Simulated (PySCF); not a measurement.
# One change at a time: excitation energies

Theory: TDDFT CAM-B3LYP/def2-SVPD, vertical, gas phase, core orbitals frozen in the response in PySCF 2.14.0, density-fitted response routines. Geometries: GFN2-xTB; one conformer of each isolated species. Triplets are in the Tamm–Dancoff approximation. 'Strongest' means the level of largest summed f among the lowest 8 singlets; it needn't be the same kind of state in each. Ions are computed without counter-ions or solvent.

Parent: `C1=CP1`, with lowest singlet excitation energy 5.25 eV, energy of the strongest computed level 7.50 eV, LUMO energy 0.71 eV, mean static polarisability 45.2 au, lowest triplet energy 3.91 eV, HOMO–LUMO gap 8.82 eV. Its spectrum: 5.25 eV (f 0.005); 5.53 eV (f 0.011); 5.82 eV (f 0.002); 6.52 eV (f 0.019); 6.90 eV (f 0.061).

Shifts from the parent:

| change | SMILES | Δ S1 (eV) | Δ strongest (eV) | Δ LUMO (eV) | Δ α (au) | Δ T1 (eV) | Δ gap (eV) |
| --- | --- | --- | --- | --- | --- | --- | --- |
| P protonated | C1=C[PH2+]1 | +1.51 | +0.69 | -6.22 | -8.3 | +0.98 | +2.10 |
| phosphine turned into its P-methylated cation | C[PH+]1C=C1 | +1.24 | +0.67 | -5.78 | +4.2 | +0.92 | +1.89 |
| phosphine turned into its P-ethylated cation | CC[PH+]1C=C1 | +1.20 | +0.61 | -5.64 | +15.6 | +0.91 | +1.74 |
| phosphine turned into its sulfide | S=[PH]1C=C1 | -0.73 | -1.78 | -0.76 | +22.0 | +0.27 | -0.98 |

Task: Predict the same shifts for this change: phosphine turned into its oxide (`O=[PH]1C=C1`).

Result: Δ lowest singlet excitation energy -0.16 eV, Δ energy of the strongest computed level +0.27 eV, Δ LUMO energy -0.68 eV, Δ mean static polarisability +0.3 au, Δ lowest triplet energy +0.67 eV, Δ HOMO–LUMO gap +0.24 eV. Spectrum: 243 nm (f 0.002); 197 nm (f 0.000); 186 nm (f 0.002); 172 nm (f 0.044); 170 nm (f 0.079). S1 falls most with phosphine turned into its sulfide (-0.73 eV), and it rises most with P protonated (+1.51 eV). S1 is simply the lowest singlet of each species and needn't be the same kind of state throughout. Over these 5 changes the shifts of S1 and of the HOMO–LUMO gap correlate with r = 0.99.

Time and hardware: 6 timed runs behind this (TDDFT CAM-B3LYP/def2-SVPD; inputs of 6 to 13 atoms) took 4.2 to 23 s of wall time each (median 14 s), on one thread of Arm Neoverse V2 or Intel Xeon Platinum 8259CL (where recorded). Some hosts were shared with other jobs.
